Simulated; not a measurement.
# Bulk modulus B0 of cubic ReO3 at several levels of theory

No measured value is used here.

```tsv
level (code)	value (GPa)	cell (Å³/atom)
LDA	274	12.91
PBE	242	13.45
PBE+SOC	240	13.45
r²SCAN	265	13.14
HSE06	281	12.95
```

Density-functional levels without +SOC have no spin–orbit coupling. HSE06: the run has no spin polarisation, so it can have missed a magnetic state. Each level is taken at its own relaxed cell. Cutoffs and k meshes differ between the levels. The program's density-functional and Hartree–Fock values are scalar-relativistic unless marked +SOC, with PAW data made under PBE.

The program is a quantum-chemistry and plane-wave code.
